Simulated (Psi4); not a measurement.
# AlH3 (SMILES [H][Al]([H])[H]) at M06-2X/6-311+G(d,p) (sweep point 7)

Aim: the vertical ionisation energy of AlH3 at M06-2X/6-311+G** (sweep point 7), from 2 runs. Input form: a Python script.

The calculation is run with Psi4 1.11.

## Step 1: The structure to begin with

AlH3: 4 atoms, total charge 0, spin state singlet. SMILES: `[H][Al]([H])[H]`. The shape comes from GFN2-xTB, which is rough for such elements, and wasn't checked as a minimum.

Bond lengths: Al1–H2 1.553 Å, Al1–H3 1.553 Å, Al1–H4 1.553 Å. Angles: H2–Al1–H3 120.0°, H2–Al1–H4 120.0°, H3–Al1–H4 120.0°.

## Step 2: A single-point energy at M06-2X/6-311+G(d,p) (sweep point 7)

Contents of alh3.py:

```python
import psi4

psi4.set_memory(1600000000)
psi4.set_num_threads(1)
psi4.set_output_file('psi4.out', False)

geom = psi4.geometry("""
Al    -0.000010    -0.000020     0.000020
H      1.552650    -0.030520     0.014610
H     -0.749810     1.359840    -0.019120
H     -0.802830    -1.329300     0.004480
symmetry c1
""")

psi4.set_options({
    'basis': '6-311+G**',
    'reference': 'rks',
    'puream': True,
    'scf_type': 'pk',
    'dft_radial_points': 99,
    'dft_spherical_points': 590,
})

e, wfn = psi4.energy('m06-2x', molecule=geom, return_wfn=True)
print(f'm06-2x energy: {e:.10f} Eh')
for k, v in sorted(psi4.core.scalar_variables().items()):
    print(f'{k:45s} {v:18.10f}')
```

Launch:

```console
python alh3.py
```

psi4.out:

```text
[...]
  Running in c1 symmetry.
[...]
  Nuclear repulsion =   13.879459646128723
[...]
  Multiplicity = 1
[...]
  Nalpha       = 8
  Nbeta        = 8
[...]
    Number of basis functions: 48
[...]
   @RKS iter   1:  -244.15126761033207   -4.71922e-01   4.33631e-03 ADIIS/DIIS
[...]
   @RKS iter   6:  -244.16565620077631   -4.42324e-09   9.17773e-08 DIIS
[...]
    Orbital Energies [Eh]
    ---------------------
    Doubly Occupied:
       1A    -56.832348     2A     -4.368300     3A     -2.874878
       4A     -2.869285     5A     -2.869284     6A     -0.486971
       7A     -0.358977     8A     -0.358970
[...]
  @RKS Final Energy:  -244.16565620077631
   => Energetics <=
    Nuclear Repulsion Energy =             13.8794596461287227
    One-Electron Energy =                -366.4466020642657895
    Two-Electron Energy =                 117.7666733393093779
    DFT Exchange-Correlation Energy =      -9.3651871219486207
    Empirical Dispersion Energy =           0.0000000000000000
    VV10 Nonlocal Energy =                  0.0000000000000000
    Total Energy =                       -244.1656562007763114
[...]
 Multipole Moments:
 ------------------------------------------------------------------------------------
     Multipole            Electronic (a.u.)      Nuclear  (a.u.)        Total (a.u.)
 ------------------------------------------------------------------------------------
 L = 1.  Multiply by 2.5417464519 to convert [e a0] to [Debye]
 Dipole X            :         -0.0000725            0.0000350           -0.0000376
 Dipole Y            :         -0.0001265            0.0000699           -0.0000565
 Dipole Z            :          0.0001375           -0.0000787            0.0000588
 Magnitude           :                                                    0.0000898
[...]
```

Standard output:

```text
m06-2x energy: -244.1656562008 Eh
CURRENT ENERGY                                   -244.1656562008
CURRENT REFERENCE ENERGY                         -244.1656562008
DD SOLVATION ENERGY                                 0.0000000000
DFT FUNCTIONAL TOTAL ENERGY                      -244.1656562008
DFT TOTAL ENERGY                                 -244.1656562008
DFT VV10 ENERGY                                     0.0000000000
DFT XC ENERGY                                      -9.3651871219
GRID ELECTRONS ALPHA                                8.0000001923
GRID ELECTRONS BETA                                 8.0000001923
GRID ELECTRONS TOTAL                               16.0000003846
NUCLEAR REPULSION ENERGY                           13.8794596461
ONE-ELECTRON ENERGY                              -366.4466020643
PCM POLARIZATION ENERGY                             0.0000000000
PE ENERGY                                           0.0000000000
SCF ITERATION ENERGY                             -244.1656562008
SCF ITERATIONS                                      6.0000000000
SCF TOTAL ENERGY                                 -244.1656562008
TWO-ELECTRON ENERGY                               117.7666733393
XC GRID RADIAL POINTS                              99.0000000000
XC GRID SPHERICAL POINTS                          590.0000000000
XC GRID TOTAL POINTS                           226303.0000000000
```

Run time: 6 s. Hardware: 1 thread of Intel Xeon Platinum 8375C at 2.90GHz (Ice Lake), shared host; peak memory 0.92 GiB.

## Step 3: The doublet cation

Contents of alh3.py:

```python
import psi4

psi4.set_memory(1600000000)
psi4.set_num_threads(1)
psi4.set_output_file('run.log', False)

molecule = psi4.geometry("""
1 2
Al    -0.000010    -0.000020     0.000020
H      1.552650    -0.030520     0.014610
H     -0.749810     1.359840    -0.019120
H     -0.802830    -1.329300     0.004480
symmetry c1
""")

psi4.set_options({
    'basis': '6-311+G**',
    'reference': 'uks',
    'puream': True,
    'scf_type': 'pk',
    'dft_radial_points': 99,
    'dft_spherical_points': 590,
    'maxiter': 100,
})

e_tot = psi4.energy('m06-2x')
print(f'm06-2x energy: {e_tot:.10f} Eh')
```

Launch:

```console
python alh3.py
```

run.log:

```text
[...]
  Running in c1 symmetry.
[...]
  Nuclear repulsion =   13.879459646128723
[...]
  Multiplicity = 2
[...]
  Nalpha       = 8
  Nbeta        = 7
[...]
    Number of basis functions: 48
[...]
   @UKS iter   1:  -243.72915234853917   -4.98069e-02   3.84941e-03 DIIS/ADIIS
[...]
   @UKS iter   9:  -243.74945372301698   -2.79722e-08   7.42537e-07 DIIS
[...]
   @S^2 Observed:                7.696680970E-01
[...]
    Orbital Energies [Eh]
    ---------------------
    Alpha Occupied:
       1A    -57.143520     2A     -4.675979     3A     -3.182442
       4A     -3.180623     5A     -3.174694     6A     -0.813432
       7A     -0.712218     8A     -0.619928
    Alpha Virtual:
       9A     -0.277578    10A     -0.180248    11A     -0.146130
      12A     -0.139224    13A     -0.129661    14A     -0.099548
      15A     -0.089362    16A     -0.084724    17A      0.040927
      18A      0.048785    19A      0.057190    20A      0.108493
      21A      0.170648    22A      0.184265    23A      0.190427
      24A      0.209199    25A      0.213773    26A      0.373024
[...]
  @UKS Final Energy:  -243.74945372301698
   => Energetics <=
    Nuclear Repulsion Energy =             13.8794596461287227
    One-Electron Energy =                -361.5834003987273491
    Two-Electron Energy =                 113.1728062112272681
    DFT Exchange-Correlation Energy =      -9.2183191816456187
    Empirical Dispersion Energy =           0.0000000000000000
    VV10 Nonlocal Energy =                  0.0000000000000000
    Total Energy =                       -243.7494537230169556
[...]
 Multipole Moments:
 ------------------------------------------------------------------------------------
     Multipole            Electronic (a.u.)      Nuclear  (a.u.)        Total (a.u.)
 ------------------------------------------------------------------------------------
 L = 1.  Multiply by 2.5417464519 to convert [e a0] to [Debye]
 Dipole X            :          0.5245788            0.0000350            0.5246138
 Dipole Y            :          0.4341707            0.0000699            0.4342406
 Dipole Z            :          0.0010612           -0.0000787            0.0009825
 Magnitude           :                                                    0.6810180
[...]
```

Standard output:

```text
m06-2x energy: -243.7494537230 Eh
```

It took 11 s on 1 thread of Intel Xeon Platinum 8375C at 2.90GHz (Ice Lake), shared host; peak memory 0.93 GiB.

## Step 4: What came out

Level: M06-2X/6-311+G** (sweep point 7).

| quantity | value |
| --- | --- |
| singlet AlH3: total energy | -244.16566 Eh |
| singlet AlH3: dipole moment | 0.00 D |
| singlet AlH3: HOMO energy | -9.77 eV |
| singlet AlH3: LUMO energy | -1.25 eV |
| singlet AlH3: HOMO–LUMO gap | 8.52 eV |
| doublet cation: total energy | -243.74945 Eh |
| doublet cation: HOMO energy (highest over α and β) | -16.18 eV |
| doublet cation: LUMO energy (lowest over α and β) | -12.97 eV |
| doublet cation: ⟨S²⟩ | 0.770 |
| vertical ionisation energy (to the doublet cation) | 11.325 eV |

What this shows: Removing an electron at fixed nuclei costs 11.33 eV (261 kcal/mol). −ε(HOMO) before ionisation, 9.77 eV, is 1.56 eV below this ionisation energy.
